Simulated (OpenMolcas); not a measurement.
# doublet NClO+: levels of theory compared

We compute a comparison of 6 runs (UHF/cc-pVTZ, U-revPBE/cc-pVTZ, UM06-2X/cc-pVTZ, UPBE0/cc-pVTZ, USVWN5/cc-pVTZ, ROMP2/cc-pVTZ) of doublet NClO+. 

The results are computed with OpenMolcas 26.06.

## Step 1: The molecule

NClO+: 3 atoms, total charge +1, spin state doublet. As SMILES of the parent species, `O=NCl`. The coordinates come from a PBE0-D4/def2-TZVP relaxation. That shape belongs to the parent species and isn't relaxed for this state.

Bond lengths: O1–N2 1.127 Å, N2–Cl3 1.944 Å. Angles: O1–N2–Cl3 113.9°.

## Step 2: A single-point energy at UHF/cc-pVTZ (run 1)

Contents of test.input:

```
&GATEWAY
 BasLib
 $CurrDir
 Coord
 3
 bohr
 O      1.88987730    -0.63935104     0.97109246
 N      0.09836024    -1.13298530    -0.06772778
 Cl    -1.98823755     1.77237413    -0.90336468
 Basis
 cc-pVTZ
 Group
 NoSym

&SEWARD

&SCF
 UHF
 Charge
 1
 Spin
 2
 Thresholds
 1e-10 1e-07 1e-07 1e-05
 PrOrbitals
 1 1
```

The basis set cc-pVTZ is read from a file made from the Basis Set Exchange's data (not shown).

On the command line:

```
export MOLCAS_MEM=1860
pymolcas test.input > test.log
```

The log of the run:

```text
--- Start Module: gateway ---
[...]
--- Stop Module: gateway /rc=_RC_ALL_IS_WELL_ ---
--- Start Module: seward ---
[...]
      Basis functions           94
--- Stop Module: seward /rc=_RC_ALL_IS_WELL_ ---
[...]
--- Start Module: scf ---
[...]
       Convergence after  34 Iterations
[...]
::    Total SCF energy                               -588.3979072895
[...]
      Total spin, S                                     0.6111167817
[...]
      Total electronic charge=   31.000000
      Total            charge=    1.000000
[...]
      Dipole Moment (debye):
      Origin of the operator (angstrom)=   -0.3089    0.2923   -0.1385
                   X=  1.4909E+00               Y= -1.3880E+00               Z=  6.7107E-01           Total=  2.1447E+00
      Center of Charge (angstrom)
[...]
--- Stop Module: scf /rc=_RC_ALL_IS_WELL_ ---
[...]
```

It took 22 s on 1 thread of Intel Xeon Platinum 8259CL at 2.50GHz (Skylake/Cascade Lake), shared host; peak memory 0.52 GiB.

## Step 3: The energy at U-revPBE/cc-pVTZ (run 2)

Contents of job.input:

```
* ClNO Kohn-Sham DFT

&GATEWAY
  BasLib = $CurrDir
  Coord
  3
  angstrom
  O        1.000080      -0.338330       0.513880
  N        0.052050      -0.599550      -0.035840
  Cl      -1.052130       0.937900      -0.478040
  Basis = cc-pVTZ
  Group = NoSym

&SEWARD
  GridInput
  Grid=UltraFine
  End of Grid

&SCF
  UHF
  Charge = 1
  Spin = 2
  KSDFT = revPBE
  Thresholds = 1e-10 1e-07 1e-07 1e-05
  PrOrbitals = 1 1
```

The basis set cc-pVTZ is read from a file made from the Basis Set Exchange's data (not shown).

On the command line:

```
export MOLCAS_MEM=1860
pymolcas job.input > job.log
```

The log of the run:

```text
--- Start Module: gateway ---
[...]
--- Stop Module: gateway /rc=_RC_ALL_IS_WELL_ ---
--- Start Module: seward ---
[...]
      Basis functions           94
--- Stop Module: seward /rc=_RC_ALL_IS_WELL_ ---
[...]
--- Start Module: scf ---
[...]
       Convergence after  33 Iterations
[...]
::    Total KS-DFT energy                            -589.6515382582
[...]
      Total spin, S                                     0.5035405017
[...]
      Total electronic charge=   31.000000
      Total            charge=    1.000000
[...]
      Dipole Moment (debye):
      Origin of the operator (angstrom)=   -0.3089    0.2923   -0.1385
                   X=  8.4170E-01               Y= -7.6482E-01               Z=  3.8087E-01           Total=  1.1994E+00
      Center of Charge (angstrom)
[...]
--- Stop Module: scf /rc=_RC_ALL_IS_WELL_ ---
[...]
```

Wall time 68 s (1 thread of Intel Xeon Platinum 8259CL at 2.50GHz (Skylake/Cascade Lake), shared host); peak memory 0.52 GiB.

Runs 3 to 4 aren't shown in full; the table further down has their settings and results.

## Step 4: A single-point energy at USVWN5/cc-pVTZ (run 5)

Contents of mol.inp:

```
* ClNO Kohn-Sham DFT

&GATEWAY
 BasLib=$CurrDir
 Coord
 3
 angstrom
 O        1.000080      -0.338330       0.513880
 N        0.052050      -0.599550      -0.035840
 Cl      -1.052130       0.937900      -0.478040
 Basis=cc-pVTZ
 Group=NoSym

&SEWARD
 GridInput
 Grid=UltraFine
 End of Grid

&SCF
 UHF
 Charge=1
 Spin=2
 KSDFT=SVWN5
 Thresholds=1e-10 1e-07 1e-07 1e-05
 PrOrbitals=1 2
```

The basis set cc-pVTZ is read from a file made from the Basis Set Exchange's data (not shown).

On the command line:

```
export MOLCAS_MEM=1860
pymolcas mol.inp > mol.log
```

The log of the run:

```text
--- Start Module: gateway ---
[...]
--- Stop Module: gateway /rc=_RC_ALL_IS_WELL_ ---
--- Start Module: seward ---
[...]
      Basis functions           94
--- Stop Module: seward /rc=_RC_ALL_IS_WELL_ ---
[...]
--- Start Module: scf ---
[...]
       Convergence after  27 Iterations
[...]
::    Total KS-DFT energy                            -587.3143969560
[...]
      Total spin, S                                     0.5014384306
[...]
      Total electronic charge=   31.000000
      Total            charge=    1.000000
[...]
      Dipole Moment (debye):
      Origin of the operator (angstrom)=   -0.3089    0.2923   -0.1385
                   X=  7.9066E-01               Y= -7.1989E-01               Z=  3.5762E-01           Total=  1.1275E+00
      Center of Charge (angstrom)
[...]
--- Stop Module: scf /rc=_RC_ALL_IS_WELL_ ---
[...]
```

Run time: 41 s. Hardware: 1 thread of Intel Xeon Platinum 8259CL at 2.50GHz (Skylake/Cascade Lake), shared host; peak memory 0.52 GiB.

## Step 5: A single-point energy at ROMP2/cc-pVTZ (run 6)

Contents of geom.xyz:

```xyz
3

O      1.000080    -0.338330     0.513880
N      0.052050    -0.599550    -0.035840
Cl    -1.052130     0.937900    -0.478040
```

Contents of test.input:

```
* ClNO ROMP2

&gateway
 baslib=$CurrDir
 coord=geom.xyz
 basis=cc-pVTZ
 group=NoSym

&seward

&scf
 uhf
 charge=1
 spin=2
 thresholds=1e-10 1e-07 1e-07 1e-05
 prorbitals=1 1

&rasscf
 fileorb=$Project.UnaOrb
 spin=2
 nactel=1 0 0
 inactive=15
 ras2=1
 outorbitals=Canonical
 orblisting=NoCore

&caspt2
 ipea=0.0
 frozen=7
```

The basis set cc-pVTZ is read from a file made from the Basis Set Exchange's data (not shown).

On the command line:

```
export MOLCAS_MEM=1860
pymolcas test.input > test.log
```

The log of the run:

```text
--- Start Module: gateway ---
[...]
--- Stop Module: gateway /rc=_RC_ALL_IS_WELL_ ---
[...]
      Basis functions           94
[...]
       Convergence after  34 Iterations
[...]
::    Total SCF energy                               -588.3979072892
[...]
      Total spin, S                                     0.6111167833
[...]
--- Start Module: rasscf ---
[...]
      Number of active orbitals                  1
[...]
      Spin quantum number                      0.5
[...]
      Active orbitals                            1
[...]
      Number of CSFs                             1
[...]
      Number of root(s) required                 1
[...]
      Convergence after 36 iterations
[...]
      printout of CI-coefficients larger than  0.05 for root  1
      energy=    -588.384676
      conf/sym  1     Coeff  Weight
             1  u   1.00000 1.00000
      Natural orbitals and occupation numbers for root  1
      sym 1:   1.000000
      ************************************************************************************************************************
      *                                                    Final results                                                     *
[...]
::    RASSCF root number  1 Total energy:   -588.38467633
[...]
      Total electronic charge=   31.000000
      Total            charge=    1.000000
[...]
      Dipole Moment (debye):
      Origin of the operator (angstrom)=   -0.3089    0.2923   -0.1385
                   X=  3.4402E-01               Y= -6.7446E-01               Z=  1.1675E-01           Total=  7.6608E-01
      Center of Charge (angstrom)
[...]
--- Stop Module: rasscf /rc=_RC_ALL_IS_WELL_ ---
[...]
--- Start Module: caspt2 ---
[...]
 ###    WARNING: User changed nr of frozen orbitals.                         ###
 ###############################################################################
[...]
      E2 (Variational):          -0.6086300561
      Total energy:            -588.9933063832
[...]
      Reference weight:           0.83395
[...]
::    CASPT2 Root  1     Total energy:   -588.99330638
[...]
--- Stop Module: caspt2 /rc=_RC_ALL_IS_WELL_ ---
[...]
```

Wall time 44 s (1 thread of Intel Xeon Platinum 8259CL at 2.50GHz (Skylake/Cascade Lake), shared host); peak memory 0.52 GiB.

## Step 6: Overview of the runs

| run | level | integration grid | frozen core orbitals | energy (Eh) | HOMO energy (eV) | LUMO energy (eV) | ⟨S²⟩ | wall time |
| --- | --- | --- | --- | --- | --- | --- | --- | --- |
| 1 | UHF/cc-pVTZ | – | – | -588.397907 | -20.34 | -8.66 | 0.985 | 22 s |
| 2 | U-revPBE/cc-pVTZ | UltraFine | – | -589.651538 | -15.62 | -15.03 | 0.757 | 68 s |
| 3 | UM06-2X/cc-pVTZ | UltraFine | – | -589.670538 | -18.32 | -12.94 | 0.775 | 79 s |
| 4 | UPBE0/cc-pVTZ | UltraFine | – | -589.454476 | -17.02 | -13.97 | 0.775 | 59 s |
| 5 | USVWN5/cc-pVTZ | UltraFine | – | -587.314397 | -15.83 | -15.52 | 0.753 | 41 s |
| 6 | ROMP2/cc-pVTZ | – | 7 | -588.993306 | – | – | – | 44 s |

## Step 7: Outcome

```
           quantity          value
run 6: total energy  -588.99331 Eh
```

**Reading.** Totals of different functionals can't be ranked against each other. Spin contamination of the reference: run 1 ⟨S²⟩ = 0.98. All runs together took 5.2 min, the longest 79 s.
